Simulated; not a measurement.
The structure below was handed to an optimiser as a first guess. [ethylene]+ (intended: bonds C1–C2, C1–H3, C1–H4, C2–H5, C2–H6), all coordinates scaled by 0.88.

```xyz
6

C     -0.5782    -0.0343    -0.0040
C      0.5782     0.0343     0.0040
H     -1.1256     0.7298     0.1182
H     -1.0296    -0.8577    -0.1335
H      1.1256    -0.7298    -0.1182
H      1.0296     0.8577     0.1335
```
Charge +1, spin multiplicity 2.

Level of theory: PBE/def2-TZVP, unrestricted as run.

After 7 energy evaluations the energy has fallen by 427.8 kJ/mol and the intended bonds are there. The end point (D2h): first-order saddle, 646i cm⁻¹. The lowest imaginary mode moves mainly H4, H3, H6, H5. The symmetry of the start probably held the run here.
Pushed off the saddle, the structure relaxes by a further 10.27 kJ/mol and now the bonds are those of the previous point (now against before: C–C 1.38 against 1.42 Å; H–C–C–H torsions 34/146° against 0/180°, a twist about the C–C bond). The end point (D2): minimum.

Final geometry:
```xyz
6

C     -0.6900    -0.0409    -0.0049
C      0.6900     0.0410     0.0049
H     -1.3177     0.8534    -0.1396
H     -1.2093    -1.0033     0.1217
H      1.3164    -0.7675    -0.4025
H      1.2106     0.9175     0.4204
```

At the end point <S²> = 0.75. Bonds are judged by distance (1.2 times the sum of covalent radii, 1.32 for bridging hydrogen, 1.5 where pieces are held stiffly; atoms across a flat four-ring of two O, N, S or halogen bridges, and doubly bridged s-block atoms, are not joined).
